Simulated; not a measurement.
Consider the ligand exchange at a P–O bond: `[SiH3]OP` + `OCS` → `OCSP` + `O[SiH3]`.

Isolated molecules relaxed with PBE0-D4/def2-TZVP; ΔE leaves out vibrations. CBS: MP2 limit from def2 TZ/QZ plus the TZ coupled-cluster correction, frozen cores. Functionals use def2-TZVPP. B3LYP here is the variant with VWN-RPA as its local correlation; programs differ in this. HSE06 is defined as in plane-wave codes. One conformer a species, not always the lowest.

```tsv
level	ΔE (kcal/mol)	difference from CCSD(T)/CBS
PBE-D4	-11.0	-3.4
B97M-V	-8.5	-0.9
B3LYP-D4	-7.1	0.5
r2SCAN0-D4	-8.8	-1.2
HSE06-D4	-9.8	-2.2
BHLYP-D4	-5.3	2.3
BLYP	-6.9	0.7
CCSD/def2-SVP	-4.5	3.1
CCSD(T)/def2-SVP	-5.3	2.3
SCS-MP2/def2-QZVPP	-6.2	1.4
CCSD(T)/CBS	-7.6	0
```

Q: What do rigid-rotor, harmonic-oscillator terms from PBE0-D4/def2-TZVP frequencies (298.15 K, 1 bar) make of the CCSD(T)/CBS value? (Estimate.)

A: the program gave: ΔZPE = +1.4 kcal/mol, ΔH = -6.5 kcal/mol, ΔS = -24 J/(mol·K), ΔG = -4.8 kcal/mol. Modes under 50 cm⁻¹ make the entropy rough.

Largest T1 diagnostic among the species: 0.013.

From r2SCAN to r2SCAN0 (25 % exact exchange), in def2-TZVPP and without D4, ΔE moves by +0.8 kcal/mol. In def2-TZVPP, CCSD(T) changes the Hartree–Fock value by −5.2 kcal/mol (the triples alone add −1.2 kcal/mol) and MP2 changes it by −6.5 kcal/mol. At CCSD(T), def2-SVP lies +2.3 kcal/mol from the extrapolated value and def2-TZVPP +0.9 kcal/mol.

CCSD(T)/CBS has its own doubt, a few kJ/mol and more with outer-core shells, so smaller differences from it don't rank the levels.

Wall-clock times of runs on species here (6 to 9 atoms): CCSD(T)/def2-SVP single point (4 runs), 0.4 to 5.5 s each; BHLYP-D4/def2-TZVPP single point (4 runs), 1 to 6.5 s each; MP2/def2-QZVPP single point (4 runs), 4.3 to 42 s each; PBE0-D4/def2-TZVP vibrational analysis (4 runs), 22 s to 4.5 min each. They ran on 2 threads of various AMD EPYC and Intel Xeon processors (where recorded). Some hosts were shared, so the times are rough. The program was a development build.
